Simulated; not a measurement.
Molecule: C₇H₁₅, net charge 0, doublet state. It need not be the lowest isomer of its formula. SMILES: CC(C)[CH]C(C)C
Geometry from a B3LYP-D3(BJ)/def2-TZVP optimisation:
```
C
H 1 1.0856
C 1 1.4938 2 117.59
H 3 1.0976 1 108.65 2 -139.82
C 1 1.4948 2 117.48 3 167.42
H 5 1.1040 1 108.18 2 -95.16
C 3 1.5296 4 107.78 1 -120.78
H 7 1.0914 3 111.10 4 61.47
H 7 1.0917 8 108.18 3 122.27
H 7 1.0933 8 107.89 9 116.36
C 5 1.5310 6 107.04 1 -119.78
H 11 1.0917 5 111.11 6 -58.08
H 11 1.0918 12 108.03 5 -122.12
H 11 1.0927 12 108.02 13 -116.46
C 5 1.5355 6 106.54 1 121.72
H 15 1.0905 5 111.91 6 -59.30
H 15 1.0917 16 107.73 5 -121.59
H 15 1.0927 16 107.94 17 -116.51
C 3 1.5426 4 106.64 1 120.43
H 19 1.0909 3 111.49 4 -60.91
H 19 1.0925 20 107.92 3 121.53
H 19 1.0925 20 108.01 21 116.72
```
Charge 0, spin multiplicity 2.


Wanted: enthalpy of formation at 298 K (from the atomisation energy, B3LYP-D3(BJ)/def2-TZVP harmonic zero-point and thermal terms from the program, and the atoms' enthalpies of formation in the G2/97 table; no spin-orbit terms, and no core term in the frozen-core levels), in eV. Cores are frozen in the correlated levels unless marked. Open shells are spin-unrestricted. No spin-orbit coupling. No relativistic terms. The coupled-cluster limit lacks core correlation, which all-electron functionals hold. CBS marks a two-point X^-3 extrapolation of the correlation energy; Hartree-Fock from the larger set. [CCSD(T)-MP2]/basis is that difference in the basis named.

| level | program | enthalpy of formation at 298 K (eV) | minus last row |
|---|---|---|---|
| HF/6-31G | unnamed code | 23.75 | 23.68 |
| BLYP/def2-TZVPD | unnamed code | 1.66 | 1.59 |
| PBE0/def2-TZVPD | unnamed code | -0.25 | -0.32 |
| HSE06/def2-TZVPD | unnamed code | -0.33 | -0.40 |
| CAM-B3LYP-D3(BJ)/def2-TZVPD | unnamed code + dftd3 | -0.35 | -0.42 |
| B2PLYP-D4/def2-TZVPD | unnamed code + dftd4 | 0.90 | 0.83 |
| MP2/6-31G* | unnamed code | 6.81 | 6.74 |
| CCSD/STO-3G | unnamed code | -4.87 | -4.94 |
| RI-MP2/CBS(cc-pVTZ,cc-pVQZ)+[CCSD(T)-MP2]/cc-pVDZ | unnamed code | 0.02 | -0.05 |
| RI-MP2/CBS(cc-pVTZ,cc-pVQZ)+[CCSD(T)-MP2]/cc-pVTZ | unnamed code | 0.07 | 0.00 |
